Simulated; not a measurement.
K3Sb (Fm-3m, No. 225; cell taken from a computed entry)

All values below come from G0W0@PBEsol (hard PAW, contour deformation, complete-basis limit).

Numerical settings: largest k mesh 6×6×6 (not extrapolated in the mesh).

Cell (fixed, not relaxed at this level and not confirmed as the measured one):

K₃Sb is taken in the cubic space group Fm-3m (No. 225), Pearson symbol cF16. Cell: a = b = c = 8.4551 Å, α = β = γ = 90.00°. K1 on 4b has 6 Sb at 4.228 Å (octahedral). K2 on 8c is surrounded by 4 Sb at 3.661 Å (tetrahedral). Sb on 4a is surrounded by 8 K at 3.661 Å and 6 K at 4.228 Å. (Neighbours: up to the widest gap in distance over summed covalent radii, below 1.35, at either atom; cation-cation and far metal-metal contacts left out.)
(The calculation used a cell of 4 atoms; values per cell refer to that cell.)

```json
{
 "band_gap": "1.38 eV"
}
```

Note: the gap holds a correction of +0.00 eV to the complete basis.

Spin–orbit coupling is not included; with these elements it can move the gap by several tenths of an eV or more.

Static lattice: no zero-point or thermal effects.
